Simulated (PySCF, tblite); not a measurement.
# C₂H₇N₂+: diradical character, part 4 of 4

tblite 0.8.0 and PySCF 2.14.0. Atoms count from 0. Earlier steps stand in the parts before.

## 17. Diradical character: PBE/def2-SVP, geometry of multiplicity 1

Job settings and geometry (Å):

```
{"job": {"kind": "bs", "xc": "PBE", "basis": "def2-SVP", "rks": true, "grid": 1}, "charge": 1, "high_spin_multiplicity": 3}
N     -0.537760     1.506206     0.322005
N     -0.097693     0.390200     0.079885
C      1.354775     0.208727     0.058814
C     -0.916543    -0.794947    -0.191994
H     -1.572055     1.498861     0.303741
H      1.825540     1.164212     0.312294
H      1.615385    -0.575128     0.784604
H      1.643585    -0.124864    -0.948874
H     -1.978227    -0.519795    -0.194379
H     -0.617167    -1.206197    -1.166805
H     -0.709193    -1.541733     0.588781
```

Method: PBE/def2-SVP high-spin, broken-symmetry and restricted single points, gas phase.

Output:

```text
high-spin state, multiplicity 3
final grid: 37904 points
cycle   1  E = -189.1010324858  dE = -2.945e-02  |g| = 1.009e-01  |ddm| = 4.901e-01
cycle   2  E = -189.0946111795  dE =  6.421e-03  |g| = 1.536e-01  |ddm| = 2.333e-01
cycle   3  E = -189.1057161405  dE = -1.110e-02  |g| = 3.963e-02  |ddm| = 1.440e-01
cycle   4  E = -189.1064041315  dE = -6.880e-04  |g| = 4.770e-03  |ddm| = 3.169e-02
cycle   5  E = -189.1064172352  dE = -1.310e-05  |g| = 2.210e-03  |ddm| = 6.939e-03
cycle   6  E = -189.1064190802  dE = -1.845e-06  |g| = 9.772e-04  |ddm| = 2.256e-03
cycle   7  E = -189.1064195848  dE = -5.046e-07  |g| = 1.710e-04  |ddm| = 1.137e-03
cycle   8  E = -189.1064196040  dE = -1.925e-08  |g| = 5.690e-05  |ddm| = 2.526e-04
cycle   9  E = -189.1064196053  dE = -1.284e-09  |g| = 2.937e-05  |ddm| = 6.857e-05
converged SCF energy = -189.1064196053

broken-symmetry state, M_S = 0, start: spins of the second site flipped
final grid: 37904 points
cycle   1  E = -189.1950183553  dE = -1.036e-01  |g| = 2.932e-01  |ddm| = 1.281e+00
cycle   2  E = -188.9743887327  dE =  2.206e-01  |g| = 7.660e-01  |ddm| = 7.802e-01
cycle   3  E = -189.2329474644  dE = -2.586e-01  |g| = 4.781e-02  |ddm| = 5.777e-01
cycle   4  E = -189.2334260215  dE = -4.786e-04  |g| = 3.322e-02  |ddm| = 5.938e-02
cycle   5  E = -189.2339285602  dE = -5.025e-04  |g| = 8.638e-03  |ddm| = 3.470e-02
cycle   6  E = -189.2339689761  dE = -4.042e-05  |g| = 1.758e-03  |ddm| = 9.944e-03
cycle   7  E = -189.2339707974  dE = -1.821e-06  |g| = 6.411e-04  |ddm| = 2.260e-03
cycle   8  E = -189.2339711732  dE = -3.758e-07  |g| = 2.247e-04  |ddm| = 9.888e-04
cycle   9  E = -189.2339712567  dE = -8.355e-08  |g| = 9.065e-05  |ddm| = 5.963e-04
cycle  10  E = -189.2339712639  dE = -7.173e-09  |g| = 6.744e-05  |ddm| = 1.935e-04
converged SCF energy = -189.2339712639

<S^2> high spin = 2.0029, broken symmetry = 0.0000
E(HS) - E(BS) = 27994.35 cm-1
J_noodleman = -27994.35 cm-1
J_unprojected = -13997.18 cm-1
J_yamaguchi = -13976.78 cm-1

restricted closed-shell singlet
final grid: 37904 points
cycle   1  E = -189.0195403471  dE =  1.800e-01  |g| = 9.920e-01  |ddm| = 1.038e+00
cycle   2  E = -188.0445335217  dE =  9.750e-01  |g| = 2.251e+00  |ddm| = 2.189e+00
cycle   3  E = -189.2324106729  dE = -1.188e+00  |g| = 8.371e-02  |ddm| = 1.574e+00
cycle   4  E = -189.2326228973  dE = -2.122e-04  |g| = 7.627e-02  |ddm| = 1.217e-01
cycle   5  E = -189.2338680523  dE = -1.245e-03  |g| = 1.913e-02  |ddm| = 7.266e-02
cycle   6  E = -189.2339703408  dE = -1.023e-04  |g| = 1.940e-03  |ddm| = 1.945e-02
cycle   7  E = -189.2339711714  dE = -8.307e-07  |g| = 6.038e-04  |ddm| = 2.083e-03
cycle   8  E = -189.2339712559  dE = -8.452e-08  |g| = 2.081e-04  |ddm| = 6.698e-04
cycle   9  E = -189.2339712667  dE = -1.076e-08  |g| = 3.762e-05  |ddm| = 2.005e-04
cycle  10  E = -189.2339712670  dE = -2.485e-10  |g| = 1.591e-05  |ddm| = 3.697e-05
converged SCF energy = -189.2339712670
```

It took 15 s on 1 thread of Arm Neoverse N1, shared host; peak memory 0.46 GiB.

The broken-symmetry state collapsed to a closed shell, so its J has no meaning.

In short:

```csv
quantity,value
closed shell less high spin,-80.0 kcal/mol
```

## 18. Diradical character: CASSCF and SC-NEVPT2/def2-SVP (2,2) in toluene, geometry of multiplicity 1

The job, as its differences from that of step 17:

```diff
@@ -1,2 +1,2 @@
-{"job": {"kind": "bs", "xc": "PBE", "basis": "def2-SVP", "rks": true, "grid": 1}, "charge": 1, "high_spin_multiplicity": 3}
+{"job": {"kind": "cas", "basis": "def2-SVP", "active": "magnetic", "solvent": "toluene"}, "charge": 1, "high_spin_multiplicity": 3}
 N     -0.537760     1.506206     0.322005
```

Level: CASSCF and SC-NEVPT2/def2-SVP spin states, IEF-PCM toluene.

Output:

```text
start orbitals: natural orbitals of the high-spin HF determinant (converged)
active space: 2 electrons in 2 orbitals, 15 closed; orbitals optimised for multiplicities 3 1
macro   0  E = -188.2501447365  dE =  0.000e+00  |g| = 5.129e-01
macro   1  E = -188.2636347499  dE = -1.349e-02  |g| = 3.941e-01
macro   2  E = -188.2719036719  dE = -8.269e-03  |g| = 5.533e-02
macro   3  E = -188.2724150094  dE = -5.113e-04  |g| = 2.147e-02
macro   4  E = -188.2725792346  dE = -1.642e-04  |g| = 9.830e-03
macro   5  E = -188.2725932565  dE = -1.402e-05  |g| = 3.862e-03
macro   6  E = -188.2725951064  dE = -1.850e-06  |g| = 9.215e-04
macro   7  E = -188.2725952300  dE = -1.236e-07  |g| = 3.351e-04
macro   8  E = -188.2725952562  dE = -2.613e-08  |g| = 1.358e-04
CASSCF converged, mean energy = -188.2725952562
2S+1 = 3  root 0  E(CAS) = -188.21810818  E(NEVPT2) = -188.80489419  occupations 1.000 1.000
2S+1 = 1  root 0  E(CAS) = -188.32708233  E(NEVPT2) = -188.94018207  occupations 1.988 0.012
2S+1 = 1  root 1  E(CAS) = -188.14656193  E(NEVPT2) = -188.75996544  occupations 1.001 0.999
2S+1 = 1  root 2  E(CAS) = -187.86073901  E(NEVPT2) = -188.51437022  occupations 1.988 0.012
D(spin-spin) = 0.8767 cm-1, E/D = 0.094
D(spin-orbit) = -0.0186 cm-1, D(total) = 0.8581 cm-1, E/D = 0.096
```

It took 4.1 s on 1 thread of Arm Neoverse N1, shared host; peak memory 0.46 GiB.

The solvent's field is frozen at that of the high-spin determinant; only differences between these total energies have meaning.

In short:

```csv
quantity,value
low less high spin (NEVPT2),-84.9 kcal/mol
diradical index y0,0.01
zero-field D,0.858 cm⁻¹
```

## 19. Diradical character: CASSCF and SC-NEVPT2/6-31G* (2,2), geometry of multiplicity 1

The job, as its differences from that of step 18:

```diff
@@ -1,2 +1,2 @@
-{"job": {"kind": "cas", "basis": "def2-SVP", "active": "magnetic", "solvent": "toluene"}, "charge": 1, "high_spin_multiplicity": 3}
+{"job": {"kind": "cas", "basis": "6-31G*", "active": "natural", "max": 8, "x2c": false}, "charge": 1, "high_spin_multiplicity": 3}
 N     -0.537760     1.506206     0.322005
```

With the program's defaults for keys left out, this is: CASSCF and SC-NEVPT2/6-31G* spin states, gas phase.

Output:

```text
start orbitals: natural orbitals of the high-spin HF determinant (converged)
active space: 2 electrons in 2 orbitals, 15 closed; orbitals optimised for multiplicities 3 1
macro   0  E = -188.3247432838  dE =  0.000e+00  |g| = 5.104e-01
macro   1  E = -188.3382297615  dE = -1.349e-02  |g| = 3.963e-01
macro   2  E = -188.3466492970  dE = -8.420e-03  |g| = 5.448e-02
macro   3  E = -188.3471671251  dE = -5.178e-04  |g| = 2.141e-02
macro   4  E = -188.3473326592  dE = -1.655e-04  |g| = 9.756e-03
macro   5  E = -188.3473473408  dE = -1.468e-05  |g| = 3.890e-03
macro   6  E = -188.3473492884  dE = -1.948e-06  |g| = 9.590e-04
macro   7  E = -188.3473494174  dE = -1.290e-07  |g| = 3.350e-04
macro   8  E = -188.3473494438  dE = -2.638e-08  |g| = 1.354e-04
CASSCF converged, mean energy = -188.3473494438
2S+1 = 3  root 0  E(CAS) = -188.28995091  E(NEVPT2) = -188.83910813  occupations 1.000 1.000
2S+1 = 1  root 0  E(CAS) = -188.40474798  E(NEVPT2) = -188.97953297  occupations 1.989 0.011
2S+1 = 1  root 1  E(CAS) = -188.21896138  E(NEVPT2) = -188.79495518  occupations 1.001 0.999
2S+1 = 1  root 2  E(CAS) = -187.92992104  E(NEVPT2) = -188.54632071  occupations 1.989 0.011
D(spin-spin) = 0.8555 cm-1, E/D = 0.093
D(spin-orbit) = -0.0163 cm-1, D(total) = 0.8391 cm-1, E/D = 0.095
```

It took 2.4 s on 1 thread of Arm Neoverse N1, shared host; peak memory 0.46 GiB.

In short:

```csv
quantity,value
low less high spin (NEVPT2),-88.1 kcal/mol
diradical index y0,0.01
zero-field D,0.839 cm⁻¹
```

## 20. Diradical character: TPSS/def2-SVP, other SCF options, geometry of multiplicity 1

The job, as its differences from that of step 19:

```diff
@@ -1,2 +1,2 @@
-{"job": {"kind": "cas", "basis": "6-31G*", "active": "natural", "max": 8, "x2c": false}, "charge": 1, "high_spin_multiplicity": 3}
+{"job": {"kind": "bs", "xc": "TPSS", "basis": "def2-SVP", "rks": true, "grid": 2, "scf": {"conv": 0.01, "max_cycle": 81}}, "charge": 1, "high_spin_multiplicity": 3}
 N     -0.537760     1.506206     0.322005
```

Level: TPSS/def2-SVP high-spin, broken-symmetry and restricted single points, gas phase.

Output:

```text
high-spin state, multiplicity 3
final grid: 82008 points
cycle   1  E = -189.3542781683  dE =  6.540e-01  |g| = 2.355e-01  |ddm| = 2.339e+00
cycle   2  E = -189.3255571928  dE =  2.872e-02  |g| = 3.441e-01  |ddm| = 6.063e-01
cycle   3  E = -189.3855654151  dE = -6.001e-02  |g| = 4.372e-02  |ddm| = 3.380e-01
cycle   4  E = -189.3859836715  dE = -4.183e-04  |g| = 3.459e-02  |ddm| = 6.213e-02
converged SCF energy = -189.3859836715

broken-symmetry state, M_S = 0, start: spins of the second site flipped
final grid: 82008 points
cycle   1  E = -189.4897645981  dE = -1.198e-01  |g| = 2.146e-01  |ddm| = 1.285e+00
cycle   2  E = -189.4004351561  dE =  8.933e-02  |g| = 5.066e-01  |ddm| = 5.231e-01
cycle   3  E = -189.5104259403  dE = -1.100e-01  |g| = 5.682e-02  |ddm| = 3.842e-01
cycle   4  E = -189.5113692308  dE = -9.433e-04  |g| = 3.210e-02  |ddm| = 6.489e-02
converged SCF energy = -189.5113692308

<S^2> high spin = 2.0036, broken symmetry = 0.0001
E(HS) - E(BS) = 27518.95 cm-1
J_noodleman = -27518.95 cm-1
J_unprojected = -13759.47 cm-1
J_yamaguchi = -13735.53 cm-1

restricted closed-shell singlet
final grid: 82008 points
cycle   1  E = -189.2616612901  dE =  2.079e-01  |g| = 1.063e+00  |ddm| = 1.122e+00
cycle   2  E = -188.2714648854  dE =  9.902e-01  |g| = 2.287e+00  |ddm| = 2.294e+00
cycle   3  E = -189.5103802941  dE = -1.239e+00  |g| = 8.275e-02  |ddm| = 1.622e+00
cycle   4  E = -189.5109013712  dE = -5.211e-04  |g| = 6.495e-02  |ddm| = 1.140e-01
converged SCF energy = -189.5109013712
```

It took 21 s on 1 thread of Arm Neoverse N1, shared host; peak memory 0.46 GiB.

**Diagnosis.** The input is at fault (SCF threshold too loose), so its values are no properties of the molecule.

## 21. Spin gaps side by side

J for H = −2J S1·S2; the gap is low spin less high spin (projected; unprojected where the broken-symmetry state collapsed; or NEVPT2):

```csv
step,level,geometry,J (cm⁻¹),gap (kcal/mol),time
7,HF/def2-SVP,geometry of multiplicity 3,954,5.5,2.3 s
8,TPSS/def2-SVP,geometry of multiplicity 3,1321,7.6,78 s
9,PBE/def2-SVP,geometry of multiplicity 3,1371,7.9,37 s
13,"CASSCF and SC-NEVPT2/def2-SVP (2,2)",geometry of multiplicity 1,–,-85.4,3.6 s
16,TPSS/def2-SVP,geometry of multiplicity 1,–,-78.7,41 s
17,PBE/def2-SVP,geometry of multiplicity 1,–,-80.0,15 s
18,"CASSCF and SC-NEVPT2/def2-SVP (2,2) in toluene",geometry of multiplicity 1,–,-84.9,4.1 s
19,"CASSCF and SC-NEVPT2/6-31G* (2,2)",geometry of multiplicity 1,–,-88.1,2.4 s
```

CASSCF times leave out a start SCF that an earlier step had already made.

## 22. Results

The summary covers parts 1 to 4.

| quantity | value |
| --- | --- |
| J (geometry of multiplicity 3) | 954 (HF/def2-SVP) to 1371 cm⁻¹ (PBE/def2-SVP) |
| relaxed multiplicity 1 less 3 (PBE0-D3(BJ)/def2-SVP, unprojected, ⟨S²⟩ 0.00 and 2.01) | -45.5 kcal/mol |
| runs | 0 failed, 2 ended on unsound input |

What this shows: Step 6 is set aside for J and the spin gap: the orbitals were optimised for multiplicity 1 alone, so the other state lies too high. The levels (geometry of multiplicity 3) with a meaningful J put the high-spin state lower (ferromagnetic coupling), from 954 to 1371 cm⁻¹. In steps 13, 18, 19 y0 is under 0.15: in the low-spin state the magnetic electrons pair up in one orbital, so J is a formal number and only the gap is given.
